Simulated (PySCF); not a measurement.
**Question.** Write Cartesian coordinates for `CC(=O)CCF` as optimised with GFN2-xTB.

**Answer.** 
```xyz
13
C4H7FO angstrom
C      1.7598    0.1579   -0.0155
C      0.6010   -0.7421    0.2979
O      0.6231   -1.5915    1.1500
C     -0.6541   -0.4743   -0.5243
C     -1.5725    0.4779    0.2399
F     -1.0272    1.7382    0.2804
H      2.0850   -0.0098   -1.0403
H      2.5858   -0.0346    0.6636
H      1.4409    1.1950    0.0699
H     -1.1916   -1.4116   -0.6691
H     -0.4046   -0.0338   -1.4893
H     -2.5426    0.5755   -0.2573
H     -1.7074    0.1539    1.2764
```

Any rigid rotation of these coordinates is as good. Atoms count from 1 in this order. The C–C distances run from 1.500 Å (C1–C2, drawn single) to 1.528 Å (C4–C5, drawn single), a spread of 0.028 Å. Of the pairs four or more bonds apart, F6···H9 is among the closest relative to their van der Waals radii: 2.54 Å, 95 % of the sum of Bondi's values.

Bonds between heavy atoms (Å): C1–C2 1.500, C2=O3 1.203, C2–C4 1.524, C4–C5 1.528, C5–F6 1.374.

Computed geometry: GFN2-xTB, gas phase.

Point group: C1 (no symmetry element, even within 0.4 Å). Not checked by GFN2-xTB frequencies. The numbers are those of one conformer (C1–C2–C4–C5 -94°, C2–C4–C5–F6 70°).

Time and hardware: a run of the PBE0/pcSseg-1 NMR shielding calculation behind this (13 atoms in its input) took 15 s of wall time on one thread of Arm Neoverse V2, with a peak memory of 0.65 GiB. The host was shared with other jobs, which can slow a run.
